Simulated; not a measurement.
in.yaml

```yaml
crystal:
  periodic: [false, false, false]
  atoms:
    - {symbol: Al, position_ang: [0.000000, 0.000000, 0.000000]}
    - {symbol: P, position_ang: [0.000000, 0.000000, 2.201000]}
basis:
  gaussian: {orbitals: def2-SVPD}
total_charge: 1
magnetization: {spin_polarized: true, initial_magnetization: 3}
correlation: {method: mp2, electrons: valence}
output: {forces: true}
```

```sh
$ dft run in.yaml --threads 1 --pin off --events-out ev --progress --plain --max-ram 2393MiB
```

(1) Roughly how long does this take on 1 thread of Arm Neoverse V2, shared host, and how much host memory?

```
427 factors; integrals over basis functions are off by at most 8.6e-4 eV
mean field evaluation 1: about -15840.8408 eV, gradient 8.8e0 eV
mean field evaluation 2: about -15840.8646 eV, gradient 8.8e0 eV
mean field evaluation 4: about -15841.7280 eV, gradient 1.2e0 eV
mean field evaluation 8: about -15841.7825 eV, gradient 2.7e-1 eV
mean field -15841.78904400 eV, -582.1750094169 hartree, gradient 2.5e-6 eV, S^2 3.774770; 0 other end points of the search recorded, 0 dependent functions left out
10 core orbitals not correlated: weight in the atoms' cores, before any rotation towards them, 1.000 or more for the frozen orbitals, at most 0.000 for the correlated occupied ones
reference -15841.78904400 eV, -582.1750094169 hartree; 5, 2 occupied and 33, 36 virtual orbitals, 427 factors
second order -2.77050670 eV of doubles, -0.00000000 eV of singles
the calculation of the forces begins
mean field evaluation 16: about -15841.7595 eV, gradient 1.7e-1 eV
Total energy: -15844.55955071 eV, -582.2768236604 hartree
Atom 0 at     0.000000     0.000000     0.000000 Å, force    -0.000000    -0.000000    -2.452440 eV/Å
Atom 1 at     0.000000     0.000000     2.201000 Å, force     0.000000     0.000000     2.452440 eV/Å
Dipole moment:    -0.000000    -0.000000    -0.610259 e Å
```

Forces (eV/Å):
```
Al   0.000  0.000 -2.452
P    0.000  0.000  2.452
```

Results:

(1) 0.51 s wall and 0.09 GiB.
